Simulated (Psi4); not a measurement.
**[C2H2F2]+ (SMILES [CH2+][C](F)F) at U-wB97M-V/cc-pVTZ (sweep point 3)**

What is the vertical ionisation energy of [C2H2F2]+ at U-wB97M-V/cc-pVTZ (sweep point 3)? The job is set up through a Python script.

Program for the calculation: Psi4 1.11.

### 1 The structure to begin with

The species is [C2H2F2]+ (6 atoms), meant as a doublet with charge +1. SMILES: `[CH2+][C](F)F`. The coordinates come from a GFN2-xTB relaxation. This is one conformer, not always the lowest.

Bond lengths: C1–C2 1.388 Å, C2–F3 1.276 Å, C2–F4 1.276 Å, C1–H5 1.090 Å, C1–H6 1.090 Å. Angles: C1–C2–F3 123.4°, C1–C2–F4 123.5°, F3–C2–F4 113.1°, C2–C1–H5 120.5°, C2–C1–H6 120.4°, H5–C1–H6 119.1°.

### 2 A single-point energy at U-wB97M-V/cc-pVTZ (sweep point 3)

Input file calc.py:

```python
import psi4

psi4.set_memory('1600 MB')
psi4.set_num_threads(1)
psi4.set_output_file('run.log', False)

mol = psi4.geometry("""
1 2
C     -0.311240     0.627880    -0.251470
C      0.269710    -0.543000     0.216990
F     -0.401710    -1.524620     0.680470
F      1.529160    -0.747770     0.228470
H      0.308060     1.437100    -0.637380
H     -1.393960     0.750410    -0.237080
units angstrom
symmetry c1
""")

options = {'basis': 'cc-pVTZ', 'reference': 'uks', 'puream': True, 'scf_type': 'pk', 'dft_radial_points': 99, 'dft_spherical_points': 590, 'maxiter': 150}
psi4.set_options(options)

e = psi4.energy("wb97m-v")
print('E =', round(e, 9))
```

Started as:

```
$ python calc.py
```

run.log:

```text
[...]
  Running in c1 symmetry.
[...]
  Nuclear repulsion =  118.497686943311933
[...]
  Multiplicity = 2
[...]
  Nalpha       = 16
  Nbeta        = 15
[...]
    Number of basis functions: 148
[...]
   @UKS iter   1:  -276.65092495145882   -5.55370e-02   2.79446e-03 ADIIS/DIIS
[...]
   @UKS iter   9:  -276.72519424239653   -3.01753e-08   3.70386e-07 DIIS
[...]
   @S^2 Observed:                7.522016678E-01
[...]
    Orbital Energies [Eh]
    ---------------------
    Alpha Occupied:
       1A    -25.253602     2A    -25.253449     3A    -10.870709
       4A    -10.700997     5A     -1.747352     6A     -1.681124
       7A     -1.225290     8A     -1.063942     9A     -1.001213
      10A     -0.958540    11A     -0.944600    12A     -0.860546
      13A     -0.850193    14A     -0.835751    15A     -0.812285
      16A     -0.684360
    Alpha Virtual:
      17A     -0.215832    18A     -0.093963    19A     -0.070380
      20A     -0.032548    21A      0.009934    22A      0.023019
      23A      0.102866    24A      0.140776    25A      0.150356
[...]
  @UKS Final Energy:  -276.72519424239653
   => Energetics <=
    Nuclear Repulsion Energy =            118.4976869433119333
    One-Electron Energy =                -607.1587260986024148
    Two-Electron Energy =                 235.1671309280085325
    DFT Exchange-Correlation Energy =     -23.3595240332032397
    Empirical Dispersion Energy =           0.0000000000000000
    VV10 Nonlocal Energy =                  0.1282380180886725
    Total Energy =                       -276.7251942423965261
[...]
 Multipole Moments:
 ------------------------------------------------------------------------------------
     Multipole            Electronic (a.u.)      Nuclear  (a.u.)        Total (a.u.)
 ------------------------------------------------------------------------------------
 L = 1.  Multiply by 2.5417464519 to convert [e a0] to [Debye]
 Dipole X            :          1.3891596           -2.0779374           -0.6887778
 Dipole Y            :         -2.7973943            4.1870476            1.3896533
 Dipole Z            :          1.1184204           -1.6742951           -0.5558746
 Magnitude           :                                                    1.6475885
[...]
```

The script printed:

```text
E = -276.725194242
```

It took 2 min on 1 thread of Intel Xeon Platinum 8488C (Sapphire Rapids), shared host; peak memory 1.2 GiB.

### 3 Singlet [C2H2F2]2+

Input file job.py:

```python
import psi4

psi4.set_memory(1600000000)
psi4.set_num_threads(1)
psi4.core.set_output_file('output.dat', False)

mol = psi4.geometry("""
2 1
C     -0.311240     0.627880    -0.251470
C      0.269710    -0.543000     0.216990
F     -0.401710    -1.524620     0.680470
F      1.529160    -0.747770     0.228470
H      0.308060     1.437100    -0.637380
H     -1.393960     0.750410    -0.237080
symmetry c1
""")

options = {'basis': 'cc-pVTZ', 'puream': True, 'scf_type': 'pk', 'dft_radial_points': 99, 'dft_spherical_points': 590}
psi4.set_options(options)

result, w = psi4.energy('wb97m-v', molecule=mol, return_wfn=True)
print(f'wb97m-v energy: {result:.10f} Eh')
```

Started as:

```
$ python job.py
```

output.dat:

```text
[...]
  Running in c1 symmetry.
[...]
  Nuclear repulsion =  118.497686943311933
[...]
  Multiplicity = 1
[...]
  Nalpha       = 15
  Nbeta        = 15
[...]
    Number of basis functions: 148
[...]
   @RKS iter   1:  -275.92306207314107    6.72326e-01   2.96051e-03 DIIS/ADIIS
[...]
   @RKS iter   9:  -276.02018906611772   -1.94814e-08   3.17821e-07 DIIS
[...]
    Orbital Energies [Eh]
    ---------------------
    Doubly Occupied:
       1A    -25.557057     2A    -25.556947     3A    -11.198381
       4A    -11.095938     5A     -2.034493     6A     -1.967029
       7A     -1.555798     8A     -1.349462     9A     -1.288008
      10A     -1.255369    11A     -1.232445    12A     -1.157913
      13A     -1.132266    14A     -1.124395    15A     -1.106843
[...]
  @RKS Final Energy:  -276.02018906611772
   => Energetics <=
    Nuclear Repulsion Energy =            118.4976869433119333
    One-Electron Energy =                -597.3042015809285203
    Two-Electron Energy =                 225.8007257053585306
    DFT Exchange-Correlation Energy =     -23.1398416761778734
    Empirical Dispersion Energy =           0.0000000000000000
    VV10 Nonlocal Energy =                  0.1254415423182508
    Total Energy =                       -276.0201890661177231
[...]
 Multipole Moments:
 ------------------------------------------------------------------------------------
     Multipole            Electronic (a.u.)      Nuclear  (a.u.)        Total (a.u.)
 ------------------------------------------------------------------------------------
 L = 1.  Multiply by 2.5417464519 to convert [e a0] to [Debye]
 Dipole X            :          0.7712514           -2.0779374           -1.3066861
 Dipole Y            :         -1.5521804            4.1870476            2.6348671
 Dipole Z            :          0.6200656           -1.6742951           -1.0542295
 Magnitude           :                                                    3.1243164
[...]
```

On the terminal:

```text
wb97m-v energy: -276.0201890661 Eh
```

It took 100 s on 1 thread of Intel Xeon Platinum 8488C (Sapphire Rapids), shared host; peak memory 1.2 GiB.

### 4 Outcome

At U-wB97M-V/cc-pVTZ (sweep point 3):

| quantity | value |
| --- | --- |
| doublet [C2H2F2]+: total energy | -276.72519 Eh |
| doublet [C2H2F2]+: HOMO energy (highest over α and β) | -18.62 eV |
| doublet [C2H2F2]+: LUMO energy (lowest over α and β) | -10.09 eV |
| doublet [C2H2F2]+: ⟨S²⟩ | 0.752 |
| singlet [C2H2F2]2+: total energy | -276.02019 Eh |
| singlet [C2H2F2]2+: HOMO energy | -30.12 eV |
| singlet [C2H2F2]2+: LUMO energy | -19.68 eV |
| singlet [C2H2F2]2+: HOMO–LUMO gap | 10.44 eV |
| vertical ionisation energy (to the singlet dication) | 19.184 eV |

**Reading.** Removing an electron at fixed nuclei costs 19.18 eV (1851 kJ/mol). Only the singlet of the ionised species was computed; a triplet could lie lower.
